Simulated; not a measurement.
# B₂H, doublet: reading a ladder of total energies

Geometry: a point of a breathe scan, not a stationary point.

```csv
atom,x (Å),y (Å),z (Å)
B,0.0000,0.0000,0.2015
B,0.0000,0.0000,-2.4647
H,0.0000,0.0000,2.2632
```

Basis 6-31G. Only valence electrons are correlated (noble-gas cores frozen), which leaves 7 electrons in 18 orbitals. R marks a restricted (for open shells ROHF) determinant.

Full CI is exact within this basis and frozen core; it isn't the basis-set limit.

Runs differ by some tens of microhartree through their thresholds and, for an open shell, their frozen cores, so steps under 0.03 kcal/mol mean nothing.

| level | total energy (hartree) |
| --- | --- |
| RHF | -49.546091 |
| RMP2 | -49.623870 |
| RCCSD* | -49.680799 |
| RCCSD(T)* | -49.684619 |
| RCCSDT | -49.688102 |
| RCCSDT(Q) | -49.688485 |
| RCCSDTQ | -49.688618 |
| full CI | -49.688629 |

What is the correlation energy at full CI, and what share of it do RMP2 and RCCSD recover?

E(corr) = -49.688629 − (-49.546091) = -0.142538 hartree = -3.879 eV. RMP2: -0.077779 / -0.142538 = 54.57 %. RCCSD: -0.134708 / -0.142538 = 94.51 %.

By how many kcal/mol does RCCSD(T) miss full CI (1 hartree = 627.509 kcal/mol), and which steps make up the rest?

-49.684619 − (-49.688629) = 0.004010 hartree = 2.52 kcal/mol. Steps: RCCSDT − RCCSD(T) = -2.19, RCCSDT(Q) − RCCSDT = -0.24, RCCSDTQ − RCCSDT(Q) = -0.08, full CI − RCCSDTQ = -0.01 kcal/mol. With more than one leading determinant such errors change with state and geometry, and needn't cancel in differences.

An asterisk marks runs whose energy the program itself flagged as in doubt.

Time and hardware: 26 timed runs behind this (inputs of 3 atoms) needed 0.3 to 28 s of wall time each (median 2.7 s), on one thread of Arm Neoverse V1. For example: CCSD(T)/6-31G (2 runs), 1.6 to 2.7 s each; CCSDT(Q)/6-31G (2 runs), 3.7 to 4.9 s each; CCSDTQ/6-31G (2 runs), 26 to 28 s each. Launch command: `dft run in.yaml --threads 1 --pin off --events-out ev --progress --plain --max-ram 2393MiB`. The times give a sense of scale, and aren't a controlled comparison. The hosts were shared, and the program was a development build.
